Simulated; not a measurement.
# AlBH₂ (quintet): inputs that go wrong

2 inputs are run for AlBH₂ (quintet) as typed; the log has to tell whether the result can be used and what must change.

The runs use an electronic-structure code, Gaussian basis; the settings change from run to run.

21 further runs of the same task are left out: 8 that didn't finish, 13 set aside as unsound or not needed.

### Step 1. The system

The geometry is a PBE0/def2-TZVP stationary point (not a proven minimum) of the parent state, kept for this charge and spin.

4 atoms, charge 0, spin multiplicity 5.

Atoms are counted from 1 here; the program's logs count them from 0.

Bond lengths: B1–Al2 2.079 Å, Al2–H3 1.585 Å, Al2–H4 1.585 Å. Angles: B1–Al2–H3 117.0°, B1–Al2–H4 117.0°, H3–Al2–H4 125.9°.

### Step 2. Try 1

The input, in.yaml:

```yaml
crystal:
  periodic: [false, false, false]
  atoms:
    - {symbol: B, position_ang: [0.000000, 0.000000, 1.551119]}
    - {symbol: Al, position_ang: [0.000000, 0.000000, -0.528209]}
    - {symbol: H, position_ang: [0.000000, -1.411327, -1.248716]}
    - {symbol: H, position_ang: [0.000000, 1.411327, -1.248716]}
basis:
  gaussian: {orbitals: 6-31G}
magnetization: {spin_polarized: false, initial_magnetization: 4}
correlation: {method: sc_nevpt2, electrons: valence, active_space: {window: {electrons: 6, orbitals: 6}, states: [{multiplicity: 5, weights: []}]}}
accuracy: high
scf: {lower_state_search: light}
```

Started as:

```
$ dft run in.yaml --threads 1 --pin off --events-out ev --progress --plain --max-ram 2393MiB
```

Output:

```text
Error: set 0 has no weights, but each of its states needs one positive weight
```

It took 0.03 s on 1 thread of Intel Xeon Platinum 8488C, shared host.

What is wrong: The run was refused. The list of states asked for (weights, spin or count) can't be met. To mend it, mend what the message names.

### Step 3. Try 2

The input, in.yaml:

```yaml
crystal:
  periodic: [false, false, false]
  atoms:
    - {symbol: B, position_ang: [0.000000, 0.000000, 1.551119]}
    - {symbol: Al, position_ang: [0.000000, 0.000000, -0.528209]}
    - {symbol: H, position_ang: [0.000000, -1.411327, -1.248716]}
    - {symbol: H, position_ang: [0.000000, 1.411327, -1.248716]}
basis:
  gaussian: {orbitals: 6-31G}
magnetization: {spin_polarized: false, initial_magnetization: 4}
correlation: {method: fic_mrcisd_q, electrons: valence, active_space: {window: {electrons: 6, orbitals: 6}, states: [{multiplicity: 5, weights: [0]}]}}
```

The command is unchanged.

Output:

```text
Error: set 0 asks for 1 states and needs as many positive weights; it has [0.0]
```

Run time: 0.03 s. Hardware: 1 thread of Intel Xeon Platinum 8488C, shared host.

**Diagnosis.** The run was refused. The list of states asked for (weights, spin or count) can't be met. Fix: mend what the message names.

### Step 4. How the runs ended

| try | level | ended | cause | time |
| --- | --- | --- | --- | --- |
| 1 | NEVPT2(6,6)/6-31G | refused | the list of states asked for (weights, spin or count) can't be met | 0.03 s |
| 2 | MRCISD+Q(6,6)/6-31G | refused | the list of states asked for (weights, spin or count) can't be met | 0.03 s |

2 refused.
